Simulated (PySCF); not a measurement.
# Do core-level shifts follow atomic charges?

Compound: C3H5FS.
Numbering: `[CH3:1][C@@:2]1([F:3])[CH2:4][S:5]1`

Cartesian coordinates in Å at the PBE0-D3(BJ)/def2-SVP level; atoms count from 1:
```
atom  x, y, z in Å
C1    -1.1030   -0.0059   -0.0781
C2     0.3473    0.3678   -0.1046
F3     0.5108    1.6968    0.1090
C4     1.4013   -0.4941    0.4585
S5     1.4359   -0.3590   -1.3567
H6    -1.2288   -1.0804   -0.2599
H7    -1.5318    0.2515    0.9035
H8    -1.6497    0.5513   -0.8518
H9     1.1223   -1.4729    0.8650
H10    2.2160    0.0150    0.9847
```

Binding energies: PySCF, delta-SCF UKS SCAN, pcX-2 on the ionised atom, pcseg-1 elsewhere, spin-free X2C. Charges: PBE0/pcSseg-1 ground-state density, for the ionised atom.

```json
{"atom": "C1", "environment": "methyl carbon", "C 1s (eV)": "291.40", "Mulliken (e)": "-0.207", "IAO (e)": "-0.431", "Hirshfeld (e)": "-0.123", "ESP (e)": "-0.460"}
{"atom": "C4", "environment": "sp3 carbon bound to sulfur", "C 1s (eV)": "291.78", "Mulliken (e)": "-0.231", "IAO (e)": "-0.337", "Hirshfeld (e)": "-0.083", "ESP (e)": "-0.282"}
{"atom": "C2", "environment": "sp3 C–F carbon", "C 1s (eV)": "293.94", "Mulliken (e)": "+0.027", "IAO (e)": "+0.265", "Hirshfeld (e)": "+0.099", "ESP (e)": "+0.387"}
```

Problem. How well does each charge scheme correlate with the binding energies over these sites?

Solution. IAO: r = 1.00, slope 3.6 eV per e; Hirshfeld: r = 1.00, slope 11.5 eV per e; ESP: r = 1.00, slope 3.1 eV per e; Mulliken: r = 0.97, slope 9.4 eV per e. On 3 points no scheme stands out.

Problem. The point-charge model writes a binding energy as kq + V + constant, with V the potential of the other atoms' charges at the site. What does it give with the IAO charges?

Solution. V = Σ 14.40 eV Å × q/r over all other atoms: +6.58 eV at C1, +4.94 eV at C4, -5.27 eV at C2. Fitting binding energy − V to q gives k = 20.6 eV per e and leaves an rms residual of 0.04 eV, against 0.02 eV for the fit on q alone. The model has no term for differences in relaxation between sites.

Isolated species at its PBE0-D3(BJ)/def2-SVP geometry, gas phase.

Run times: of two timed runs behind this (inputs of 10 atoms), the shorter needed 15 s of wall time and the longer 74 s, on one thread (processor not recorded). Of these: PBE0/pcSseg-1 NMR shielding, 15 s.
